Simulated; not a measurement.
in.yaml

```yaml
crystal:
  periodic: [false, false, false]
  atoms:
    - {symbol: Ge, position_ang: [-1.103464, 0.016507, 0.000000]}
    - {symbol: H, position_ang: [-1.614914, 1.463106, 0.000001]}
    - {symbol: H, position_ang: [-1.614914, -0.706793, 1.252791]}
    - {symbol: H, position_ang: [-1.614914, -0.706793, -1.252792]}
    - {symbol: H, position_ang: [1.300536, 0.016507, 0.000000]}
    - {symbol: Si, position_ang: [2.740536, 0.016507, 0.000000]}
    - {symbol: H, position_ang: [3.352716, -0.857778, 1.090012]}
    - {symbol: H, position_ang: [3.352716, -0.857777, -1.090013]}
basis:
  gaussian: {orbitals: STO-3G}
correlation: {method: fic_mrcisd_q, electrons: outside_noble_gas, active_space: {window: {electrons: 4, orbitals: 2}}}
```

```sh
$ dft run in.yaml --threads 1 --pin off --events-out ev --progress --plain --max-ram 2393MiB
```

Log:

```
348 factors; integrals over basis functions are off by at most 2.5e-5 eV
mean field evaluation 1: about -63690.6217 eV, gradient 9.3e0 eV
mean field evaluation 2: about -63690.6356 eV, gradient 9.3e0 eV
mean field evaluation 4: about -63691.1412 eV, gradient 1.6e0 eV
mean field evaluation 8: about -63691.1597 eV, gradient 5.7e-3 eV
mean field -63691.15972684 eV, -2340.6069485428 hartree, gradient 5.6e-6 eV, S^2 0.000000; 0 other end points of the search recorded, 0 dependent functions left out; unrestricted orbitals would lower it
reference -63691.15972684 eV, -2340.6069485428 hartree; 26, 26 occupied and 7, 7 virtual orbitals, 348 factors
state -63691.15972684 eV, -2340.6069485428 hartree
contracted CI cycle   1: correlation 0.00000000 eV, 0.0000000000 hartree, residual 1.11e1 eV
contracted CI cycle   2: correlation -3.91348388 eV, -0.1438178801 hartree, residual 2.96e0 eV
contracted CI cycle   3: correlation -4.34231751 eV, -0.1595772250 hartree, residual 1.50e0 eV
contracted CI cycle   4: correlation -4.44818633 eV, -0.1634678325 hartree, residual 5.56e-1 eV
contracted CI cycle   5: correlation -4.45757305 eV, -0.1638127883 hartree, residual 1.89e-1 eV
contracted CI cycle   6: correlation -4.45851489 eV, -0.1638474001 hartree, residual 6.30e-2 eV
...
contracted CI cycle 291: correlation 4.33325438 eV, 0.1592441612 hartree, residual 1.19e1 eV
contracted CI cycle 292: correlation -6.59874719 eV, -0.2424994864 hartree, residual 9.80e-2 eV
contracted CI cycle 293: correlation 4.33325438 eV, 0.1592441612 hartree, residual 1.19e1 eV
contracted CI cycle 294: correlation -6.59874719 eV, -0.2424994864 hartree, residual 9.80e-2 eV
contracted CI cycle 295: correlation 4.33325438 eV, 0.1592441612 hartree, residual 1.19e1 eV
contracted CI cycle 296: correlation -6.59874719 eV, -0.2424994864 hartree, residual 9.80e-2 eV
contracted CI cycle 297: correlation 4.33325438 eV, 0.1592441612 hartree, residual 1.19e1 eV
contracted CI cycle 298: correlation -6.59874719 eV, -0.2424994864 hartree, residual 9.80e-2 eV
contracted CI cycle 299: correlation 4.33325438 eV, 0.1592441612 hartree, residual 1.19e1 eV
contracted CI cycle 300: correlation -6.59874719 eV, -0.2424994864 hartree, residual 9.80e-2 eV
state -63688.03921953 eV, -2340.4922720141 hartree; corrected -63703.09590447 eV, -2341.0455949799 hartree
state -63691.15972684 eV, -2340.6069485428 hartree; corrected -63696.98554769 eV, -2340.8210435099 hartree
WARN: 2 active orbitals are nearly empty or full. The corrections depend on them more than the energy does, and are more stable in an active space without them
Total energy: -63696.98554769 eV, -2340.8210435099 hartree
```

Ran on 1 thread of Intel Xeon Platinum 8375C, shared host: 2.9 s wall, 0.1 GiB peak host memory.
